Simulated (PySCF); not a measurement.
From a raw peak list to a structure

Formula C5H8O. The spectrum was simulated from the full spin Hamiltonian at 400 MHz with 0.8 Hz Lorentzian lines, from shifts rounded to 0.01 ppm and J to 0.1 Hz, couplings under 1 Hz left out.

```csv
region,integral (H),ppm,Hz,height
1,1,5.553,2221.2,2
1,,5.532,2212.8,6
1,,5.511,2204.2,9
1,,5.489,2195.7,7
1,,5.468,2187.2,2
2,2,4.989,1995.8,8
2,,4.981,1992.2,17
2,,4.972,1988.8,9
2,,4.968,1987.1,8
2,,4.959,1983.6,15
2,,4.950,1980.1,8
3,2,3.729,1491.6,9
3,,3.720,1488.1,17
3,,3.712,1484.6,9
3,,3.708,1483.3,9
3,,3.700,1479.8,17
3,,3.691,1476.3,8
4,3,3.280,1312.0,100
```

Calculated, not measured (PySCF 2.14): geometry from PBE0-D3(BJ)/def2-SVP, B3LYP/pcJ-1 coupling constants (without the spin–dipole term), GIAO PBE0/pcSseg-1 shieldings. Non-relativistic, gas phase, averaged over atoms made equivalent by symmetry, fast rotation or ring inversion, one conformer.

δ = σ(ref) − σ, references computed at the same level: 1H against TMS.

Problem. Analyse the multiplets.

Solution. 1H NMR (400 MHz, computed): δ 5.51 (quint, J = 8.5 Hz, 1H), 4.97 (dt, J = 8.7, 3.5 Hz, 2H), 3.71 (dt, J = 8.3, 3.5 Hz, 2H), 3.28 (s, 3H). These are first-order names from the parameters used; overlap and second-order distortion can hide them in the list.

Problem. What is the compound?

Solution. SMILES C=C=CCOC.

Structure with atom numbers: `[CH2:1]=[C:2]=[CH:3][CH2:4][O:5][CH3:6]`. Hydrogens are named by the atom that carries them.

1. δ 5.51: H(C3), hydrogen on a terminal carbon of a cumulated C=C=C unit, coupled to H(C1) and H(C4) (8.5 Hz).
2. δ 4.97: H(C1), hydrogen on a terminal carbon of a cumulated C=C=C unit, coupled to H(C3) (8.7 Hz), H(C4) (3.5 Hz).
3. δ 3.71: H(C4), hydrogen on an allylic sp3 CH2 bonded to O, coupled to H(C3) (8.3 Hz), H(C1) (3.5 Hz).
4. δ 3.28: H(C6), hydrogen on a methyl carbon bonded to O.

The data come from this structure; uniqueness wasn't tested.

Multiplet labels drop couplings under 1 Hz and merge nearly equal ones. Unscaled 3J(H,H) at this level run about 10 % above measured values. Couplings across =CH–CH2 type bonds come from one rotamer and its mirror image, and can be 1–2 Hz further off.

Wall-clock times with 14 atoms in the input: PBE0/pcSseg-1 NMR shielding, 14 s; B3LYP/pcJ-1 indirect spin-spin coupling, 26 s. They ran on one thread of Arm Neoverse V2. This isn't a like-for-like benchmark. The hosts were shared, so the times are rough.
